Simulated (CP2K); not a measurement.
# BH2O (SMILES [BH]O): UPBE0/TZV2P-MOLOPT-PBE0-GTH (core potential)

What is the vertical ionisation energy of BH2O at UPBE0/TZV2P-MOLOPT-PBE0-GTH (core potential)? 

The results are computed with CP2K 2026.2.

5 further runs of the same task are left out: 1 that didn't finish, 4 set aside as unsound or not needed.

## Step 1: Starting point

The species is BH2O (4 atoms), meant as a doublet with charge 0. SMILES: `[BH]O`. The coordinates come from a PBE0-D4/def2-TZVP relaxation.

Bond lengths: B1–O2 1.333 Å, B1–H3 1.201 Å, O2–H4 0.961 Å. Angles: B1–O2–H4 114.6°, O2–B1–H3 121.0°.

## Step 2: The energy at UPBE0/TZV2P-MOLOPT-PBE0-GTH (core potential)

File calc.inp:

```
&global
   project_name calc
   run_type ENERGY
   print_level MEDIUM
&end global
&force_eval
   method QUICKSTEP
   &dft
      basis_set_file_name BASIS_MOLOPT_UZH
      basis_set_file_name BASIS_ADMM_UZH
      potential_file_name POTENTIAL_UZH
      charge 0
      multiplicity 2
      lsd T
      &qs
         method GPW
         eps_default 1.0E-10
      &end qs
      ! real-space grids
      &mgrid
         cutoff 400
         rel_cutoff 50
         ngrids 4
      &end mgrid
      &poisson
         periodic NONE
         poisson_solver MULTIPOLE
      &end poisson
      &scf
         scf_guess ATOMIC
         eps_scf 1.0E-06
         max_scf 50
         &ot ON
            minimizer CG
            preconditioner FULL_ALL
         &end ot
         &outer_scf
            eps_scf 1.0E-06
            max_scf 5
         &end outer_scf
      &end scf
      ! functional
      &xc
         &xc_functional
            &pbe
               scale_x 0.75
               scale_c 1.0
            &end pbe
         &end xc_functional
         ! exact exchange
         &hf
            fraction 0.25
            &screening
               eps_schwarz 1.0E-09
               screen_on_initial_p F
            &end screening
            &interaction_potential
               potential_type COULOMB
            &end interaction_potential
            &memory
               max_memory 1050
            &end memory
         &end hf
      &end xc
      &auxiliary_density_matrix_method
         admm_type ADMMS
         exch_correction_func PBEX
      &end auxiliary_density_matrix_method
      ! extra output
      &print
         &moments
            periodic F
            reference COM
            max_moment 1
         &end moments
         &mo_cubes
            nlumo 5
            nhomo -1
            write_cube F
         &end mo_cubes
         &hirshfeld OFF
         &end hirshfeld
      &end print
   &end dft
   &subsys
      &cell
         abc [angstrom] 9.1 8.9 8
         periodic NONE
      &end cell
      &coord
         B      4.572950     4.024100     4.368300
         O      4.698750     5.054100     3.531400
         H      3.514850     3.477200     4.520300
         H      5.585150     5.422800     3.479700
      &end coord
      &kind B
         basis_set ORB TZV2P-MOLOPT-PBE0-GTH-q3
         basis_set AUX_FIT admm-tzp-q3
         potential GTH-PBE0-q3
      &end kind
      &kind O
         basis_set ORB TZV2P-MOLOPT-PBE0-GTH-q6
         basis_set AUX_FIT admm-tzp-q6
         potential GTH-PBE0-q6
      &end kind
      &kind H
         basis_set ORB TZV2P-MOLOPT-PBE0-GTH-q1
         basis_set AUX_FIT admm-tzp-q1
         potential GTH-PBE0-q1
      &end kind
   &end subsys
&end force_eval
```

Command:

```bash
OMP_NUM_THREADS=1 cp2k.psmp -i calc.inp > calc.out 2>&1
```

Standard output:

```text
CP2K| version string:                                       CP2K version 2026.2
[...]
 GLOBAL| Method name                                                        CP2K
[...]
 GLOBAL| Run type                                                         ENERGY
[...]
 DFT| Spin unrestricted (spin-polarized) Kohn-Sham calculation               UKS
 DFT| Multiplicity                                                             2
[...]
 DFT| Charge                                                                   0
[...]
 FUNCTIONAL| PBE:
 QS| Method:                                                                 GPW
[...]
 QS| Density cutoff [a.u.]:                                                200.0
[...]
 QS| Relative density cutoff [a.u.]:                                        25.0
[...]
                             - Atoms:                                          4
[...]
                             - Spherical basis functions:                     86
[...]
 Number of electrons:                                                          6
[...]
     1 OT CG       0.15E+00    4.4     0.09408046       -18.6355519945 -1.86E+01
[...]
    30 OT CG       0.24E+00    3.8     0.00000091       -19.9747704667 -2.29E-10
  *** SCF run converged in    30 steps ***
[...]
  Overlap energy of the core charge distribution:               0.00000121859771
  Self energy of the core charge distribution:                -50.30729397284752
  Core Hamiltonian energy:                                     14.81054379083831
  Hartree energy:                                              20.74959256288471
  Exchange-correlation energy:                                 -4.01557691252791
  Hartree-Fock Exchange energy:                                -1.21203715360700
  Total energy:                                               -19.97477046666169
[...]
                     Mulliken Population Analysis
 #  Atom  Element  Kind  Atomic population (alpha,beta) Net charge  Spin moment
       1     B        1         1.938716     1.017325     0.043960     0.921391
       2     O        2         3.106388     3.075784    -0.182173     0.030604
       3     H        3         0.540262     0.483071    -0.023334     0.057191
       4     H        3         0.414634     0.423820     0.161546    -0.009186
 # Total charge and spin        6.000000     5.000000     0.000000     1.000000
[...]
  Dipole moment [Debye]
    X=  0.1043970E+01 Y=  0.7984632E+00 Z= -0.3686117E+00  Total=      1.3650242
[...]
 WARNING : did not converge in ot_eigensolver
 number of iterations          299  exceeded maximum
 current gradient / target gradient   1.6422136053036564E-003  /    1.0000000000000001E-005
[...]
 WARNING : did not converge in ot_eigensolver
 number of iterations          299  exceeded maximum
 current gradient / target gradient   1.7357440945433825E-003  /    1.0000000000000001E-005
[...]
 HOMO - LUMO gap [eV] :   10.157763
 ENERGY| Total FORCE_EVAL ( QS ) energy [hartree]            -19.974770466661688
[...]
```

It took 3.3 min on 1 thread of Arm Neoverse V1, shared host; peak memory 0.89 GiB.

## Step 3: The singlet cation

File qs.inp:

```
&FORCE_EVAL
  METHOD Quickstep
  &DFT
    BASIS_SET_FILE_NAME BASIS_MOLOPT_UZH
    BASIS_SET_FILE_NAME BASIS_ADMM_UZH
    POTENTIAL_FILE_NAME POTENTIAL_UZH
    CHARGE 1
    MULTIPLICITY 1
    &QS
      METHOD GPW
      EPS_DEFAULT 1.0E-10
    &END QS
    &MGRID
      CUTOFF 400
      REL_CUTOFF 50
      NGRIDS 4
    &END MGRID
    &POISSON
      PERIODIC NONE
      POISSON_SOLVER MULTIPOLE
    &END POISSON
    &SCF
      SCF_GUESS ATOMIC
      EPS_SCF 1.0E-06
      MAX_SCF 50
      &OT ON
        MINIMIZER DIIS
        PRECONDITIONER FULL_ALL
      &END OT
      &OUTER_SCF
        EPS_SCF 1.0E-06
        MAX_SCF 10
      &END OUTER_SCF
    &END SCF
    &XC
      &XC_FUNCTIONAL
        &PBE
          SCALE_X 0.75
          SCALE_C 1.0
        &END PBE
      &END XC_FUNCTIONAL
      &HF
        FRACTION 0.25
        &SCREENING
          EPS_SCHWARZ 1.0E-09
          SCREEN_ON_INITIAL_P F
        &END SCREENING
        &INTERACTION_POTENTIAL
          POTENTIAL_TYPE COULOMB
        &END INTERACTION_POTENTIAL
        &MEMORY
          MAX_MEMORY 1050
        &END MEMORY
      &END HF
    &END XC
    &AUXILIARY_DENSITY_MATRIX_METHOD
      ADMM_TYPE ADMMS
      EXCH_CORRECTION_FUNC PBEX
    &END AUXILIARY_DENSITY_MATRIX_METHOD
    &PRINT
      &MOMENTS
        PERIODIC F
        REFERENCE COM
        MAX_MOMENT 1
      &END MOMENTS
      &MO_CUBES
        NLUMO 3
        NHOMO -1
        WRITE_CUBE F
      &END MO_CUBES
      &HIRSHFELD OFF
      &END HIRSHFELD
    &END PRINT
  &END DFT
  &SUBSYS
    &CELL
      ABC [angstrom] 9.1 8.9 8
      PERIODIC NONE
    &END CELL
    &COORD
      B      4.572950     4.024100     4.368300
      O      4.698750     5.054100     3.531400
      H      3.514850     3.477200     4.520300
      H      5.585150     5.422800     3.479700
    &END COORD
    &KIND B
      BASIS_SET ORB TZV2P-MOLOPT-PBE0-GTH-q3
      BASIS_SET AUX_FIT admm-tzp-q3
      POTENTIAL GTH-PBE0-q3
    &END KIND
    &KIND O
      BASIS_SET ORB TZV2P-MOLOPT-PBE0-GTH-q6
      BASIS_SET AUX_FIT admm-tzp-q6
      POTENTIAL GTH-PBE0-q6
    &END KIND
    &KIND H
      BASIS_SET ORB TZV2P-MOLOPT-PBE0-GTH-q1
      BASIS_SET AUX_FIT admm-tzp-q1
      POTENTIAL GTH-PBE0-q1
    &END KIND
  &END SUBSYS
&END FORCE_EVAL
&GLOBAL
  PROJECT_NAME qs
  RUN_TYPE ENERGY
  PRINT_LEVEL MEDIUM
&END GLOBAL
```

Command:

```bash
OMP_NUM_THREADS=1 cp2k.psmp -i qs.inp > qs.out 2>&1
```

Standard output (excerpt; [...] marks lines left out):

```text
CP2K| version string:                                       CP2K version 2026.2
[...]
 GLOBAL| Method name                                                        CP2K
[...]
 GLOBAL| Run type                                                         ENERGY
[...]
 DFT| Spin restricted Kohn-Sham (RKS) calculation                            RKS
 DFT| Multiplicity                                                             1
[...]
 DFT| Charge                                                                   1
[...]
 FUNCTIONAL| PBE:
 QS| Method:                                                                 GPW
[...]
 QS| Density cutoff [a.u.]:                                                200.0
[...]
 QS| Relative density cutoff [a.u.]:                                        25.0
[...]
                             - Atoms:                                          4
[...]
                             - Spherical basis functions:                     86
[...]
 Number of electrons:                                                         10
[...]
     1 OT DIIS     0.15E+00    2.1     0.20215871       -18.1945750307 -1.82E+01
[...]
    19 OT DIIS     0.15E+00    1.5     0.00000062       -19.6604029411 -2.73E-11
  *** SCF run converged in    19 steps ***
[...]
  Overlap energy of the core charge distribution:               0.00000121859771
  Self energy of the core charge distribution:                -50.30729397284752
  Core Hamiltonian energy:                                     14.31216492119806
  Hartree energy:                                              21.22532008279642
  Exchange-correlation energy:                                 -3.76212544895458
  Hartree-Fock Exchange energy:                                -1.12846974184989
  Total energy:                                               -19.66040294105979
[...]
                     Mulliken Population Analysis
 #  Atom  Element  Kind  Atomic population                           Net charge
       1     B        1          2.413007                              0.586993
       2     O        2          5.949402                              0.050598
       3     H        3          0.854126                              0.145874
[...]
  Dipole moment [Debye]
    X=  0.1580493E+01 Y= -0.1688488E+01 Z=  0.1906039E+01  Total=      2.9969872
[...]
 HOMO - LUMO gap [eV] :    8.135894
 ENERGY| Total FORCE_EVAL ( QS ) energy [hartree]            -19.660402941059793
[...]
```

It took 32 s on 1 thread of Arm Neoverse V1, shared host; peak memory 0.68 GiB.

## Step 4: Outcome

At UPBE0/TZV2P-MOLOPT-PBE0-GTH (core potential):

| quantity | value |
| --- | --- |
| doublet BH2O: total energy | -19.97477 Eh |
| doublet BH2O: dipole moment | 1.37 D |
| doublet BH2O: HOMO energy (highest over α and β) | -5.68 eV |
| doublet BH2O: LUMO energy (lowest over α and β) | -0.83 eV |
| doublet BH2O: ⟨S²⟩ | 0.753 |
| singlet cation: total energy | -19.66040 Eh |
| singlet cation: HOMO energy | -19.22 eV |
| singlet cation: LUMO energy | -11.08 eV |
| singlet cation: HOMO–LUMO gap | 8.14 eV |
| vertical ionisation energy (to the singlet cation) | 8.554 eV |

Removing an electron at fixed nuclei costs 8.55 eV (197 kcal/mol). 
